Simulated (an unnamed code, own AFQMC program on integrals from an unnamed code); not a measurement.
# CH₂Si (singlet): quantum Monte Carlo beside coupled cluster at distance Si1–C2 = 1.569 Å, cc-pVDZ, part 3 of 3

unnamed code, Gaussian basis, and an in-house AFQMC program on its integrals; all values are calculated; cc-pVDZ, frozen cores. The steps go on from the part before.

**22. Phaseless AFQMC, CISD trial on UHF (settings varied)**

It reads the integrals that the CCSD(T) run on this determinant wrote.

Started as:

```sh
$ afqmc ham --method phaseless --trial cisd --walkers 160 --populations 1 --least-time 40 --time-step 0.02 --steps-per-block 10 --equilibration-blocks 30 --max-blocks 300 --target-error 0.00076 --factor-cut 0.0001 --start spin_pure --seed 2301 --taylor-order 6
```

Log:

```text
orbitals 36  electrons 5 5  factors 230 of 402
reference energy -327.73986801 Eh
CCSD correlation -0.21514710 Eh in 18 cycles, weight of the determinant in the CISD state 0.8551
energy of the start -327.962061 Eh
 block  time / (1/Eh)  mean weight  energy / Eh
     1     0.200  0.9953  -327.955091
     2     0.400  0.9998  -327.953733
     3     0.600  1.0019  -327.953277
     4     0.800  0.9979  -327.955188
     5     1.000  0.9960  -327.954633
     6     1.200  0.9944  -327.955853
     7     1.400  0.9985  -327.956938
     8     1.600  1.0017  -327.957640
     9     1.800  1.0002  -327.957302
    10     2.000  1.0000  -327.956776
    11     2.200  0.9979  -327.958755
    16     3.200  0.9958  -327.961457
    21     4.200  0.9995  -327.961500
    26     5.200  0.9959  -327.963098
    31     6.200  0.9989  -327.959874
    36     7.200  1.0022  -327.962524
    41     8.200  0.9993  -327.960426
    46     9.200  1.0003  -327.961323
    51    10.200  1.0020  -327.959378
    56    11.200  0.9984  -327.958732
    61    12.200  1.0031  -327.960027
    66    13.200  0.9967  -327.959477
    71    14.200  1.0003  -327.958325
    76    15.200  1.0049  -327.958210
    81    16.200  0.9967  -327.957743
    86    17.200  1.0028  -327.956629
    91    18.200  1.0014  -327.956026
    96    19.200  1.0045  -327.958985
   101    20.200  1.0028  -327.958462
   106    21.200  0.9992  -327.957184
   111    22.200  1.0079  -327.956271
   116    23.200  1.0024  -327.956333
   121    24.200  1.0064  -327.960120
   126    25.200  0.9989  -327.955825
   131    26.200  0.9932  -327.957464
   136    27.200  0.9951  -327.954615
   141    28.200  0.9959  -327.955439
   146    29.200  1.0042  -327.956865
   151    30.200  1.0039  -327.958873
   156    31.200  1.0032  -327.960134
   161    32.200  1.0061  -327.958715
   166    33.200  0.9965  -327.955552
   171    34.200  0.9997  -327.959668
   176    35.200  0.9999  -327.961706
   181    36.200  0.9901  -327.959396
   186    37.200  0.9961  -327.957797
   191    38.200  1.0000  -327.957560
   196    39.200  1.0000  -327.956175
   201    40.200  1.0010  -327.959384
   206    41.200  0.9993  -327.952879
   211    42.200  0.9973  -327.955355
   216    43.200  0.9973  -327.956043
   221    44.200  0.9957  -327.961741
   226    45.200  0.9997  -327.956709
blocks merged  error / Eh  count
     1  0.000173  200
     2  0.000211  100
     4  0.000270  50
     8  0.000321  25
    16  0.000428  12
energy -327.957998 +/- 0.000321 Eh
```

Energy -8924.1918 ± 0.0087 eV. The run doesn't count as converged. Caveats: constraint bias not in the error; halves of the run differ; large difference. The error still grows with block length (0.0074 to 0.0117 eV), so the bar may be too small.

**23. AFQMC on the ladder**

On the RHF determinant, counted from CCSDT(Q) (a yardstick, not exact):

```
                                                             level  energy (eV)  from CCSDT(Q) (kJ/mol)  statistical error (kJ/mol)
                                                                HF   -8917.6188                  +638.5                                     
                                                               MP2   -8922.7806                  +140.4                                     
                                                              CCSD   -8923.9302                   +29.5                                     
                                                           CCSD(T)   -8924.1716                    +6.2                                     
                                                          CCSDT(Q)   -8924.2362                     0.0                                     
               Phaseless AFQMC, CISD trial, step 0.005, 70 walkers   -8924.2269                    +0.9                         1.7
Phaseless AFQMC, single-determinant trial, step 0.005, 140 walkers   -8924.2796                    -4.2                         4.9
          Free-projection AFQMC, CISD trial, step 0.03, 70 walkers   -8924.2393                    -0.3                         1.6
                Phaseless AFQMC, CISD trial, step 0.01, 40 walkers   -8924.2290                    +0.7                         2.7
               Phaseless AFQMC, CISD trial, step 0.02, 160 walkers   -8924.2286                    +0.7                         0.7
```

On the UHF determinant, counted from CCSDT(Q) (a yardstick, not exact):

```
                                                             level  energy (eV)  from CCSDT(Q) (kJ/mol)  statistical error (kJ/mol)
                                                                HF   -8918.2561                  +577.1                                     
                                                               MP2   -8923.0163                  +117.8                                     
                                                              CCSD   -8924.1106                   +12.2                                     
                                                           CCSD(T)   -8924.3565                   -11.5                                     
                                                          CCSDT(Q)   -8924.2370                     0.0                                     
               Phaseless AFQMC, CISD trial, step 0.005, 70 walkers   -8924.1984                    +3.7                         1.0
Phaseless AFQMC, single-determinant trial, step 0.005, 140 walkers   -8924.0194                   +21.0                         5.6
          Free-projection AFQMC, CISD trial, step 0.03, 70 walkers   -8924.4208                   -17.7                         1.3
```

The functionals' totals stand on their own zeros and serve differences with other points: PBE -8934.554 eV; r2SCAN -8938.830 eV; PBE0 -8935.436 eV; B3LYP -8940.809 eV; wB97M-V -8938.928 eV; B2PLYP -8935.480 eV.

**24. Outcome**

This closing draws on all 3 parts.

```
                                                      quantity               value
                                  CCSD(T) on RHF from CCSDT(Q)         +6.2 kJ/mol
              Phaseless AFQMC, CISD trial on RHF from CCSDT(Q)   +0.9 ± 1.7 kJ/mol
Phaseless AFQMC, single-determinant trial on RHF from CCSDT(Q)   -4.2 ± 4.9 kJ/mol
        Free-projection AFQMC, CISD trial on RHF from CCSDT(Q)   -0.3 ± 1.6 kJ/mol
                                  CCSD(T) on UHF from CCSDT(Q)        -11.5 kJ/mol
              Phaseless AFQMC, CISD trial on UHF from CCSDT(Q)   +3.7 ± 1.0 kJ/mol
Phaseless AFQMC, single-determinant trial on UHF from CCSDT(Q)  +21.0 ± 5.6 kJ/mol
        Free-projection AFQMC, CISD trial on UHF from CCSDT(Q)  -17.7 ± 1.3 kJ/mol
```

**Reading.** On RHF the phaseless walk with the CISD trial lies +0.9 kJ/mol from CCSDT(Q), within three error bars. Free projection has no constraint; at the last time it gives -0.3 ± 1.6 kJ/mol. On UHF the phaseless walk with the CISD trial lies +3.7 kJ/mol from CCSDT(Q), 4 times its error bar. Free projection has no constraint; at the last time it gives -17.7 ± 1.3 kJ/mol, and from a start that isn't spin pure other spins can mix in. Error bars are statistical and leave out the constraint, the time step and what remains of the start.
